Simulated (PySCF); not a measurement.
# Gas-phase acidity (ΔG): calculation against experiment

These are calculated values, ωB97X-D3(BJ)/ma-def2-TZVP in PySCF (grid level 2) at geometries from PBE0-D3(BJ)/ma-def2-SVP. ωB97X-D3(BJ) is ωB97X-V with D3(BJ) in place of VV10. Thermal corrections: PBE0-D3(BJ)/ma-def2-SVP frequencies, unscaled, ideal gas at 298.15 K and 1 bar, quasi-RRHO entropy.

| molecule | computed / kJ/mol | measured / kJ/mol | difference |
| --- | --- | --- | --- |
| 2,2-difluoroethanol, `OCC(F)F` (C2H4F2O) | 1506 | 1503 | 3 |
| allyl chloride, `C=CCCl` (C3H5Cl) | 1567 | 1550 | 18 |
| isoprene, `C=CC(=C)C` (C5H8) | 1609 | 1586 | 23 |
| trifluoroacetaldehyde, `O=CC(F)(F)F` (C2HF3O) | 1519 | 1590 | -71 |

Measured values: NIST Chemistry WebBook, evaluated or the median of agreeing entries. Evaluated proton affinities, basicities and acidities carry uncertainties of about 8 kJ/mol, some more. Mean signed difference -6.9 kJ/mol, mean absolute 28.8 kJ/mol, over these rows.

trifluoroacetaldehyde: the gap is larger than usual, and may come from another state, site, conformer or species, from the functional or basis, or from an outlying measurement.

What do calculation and experiment give for propyne, `C#CC` (C3H4)?

Computed 1578 kJ/mol, measured 1562 kJ/mol.

Differences come from unrounded values, so a last digit can differ from that of the printed terms.

Run times: 5 timed runs behind this (inputs of 7 to 13 atoms) took 2.1 to 22 min of wall time each (median 6.9 min), on one thread of various Arm Neoverse and Intel Xeon processors. The hosts were shared, so the times are rough.
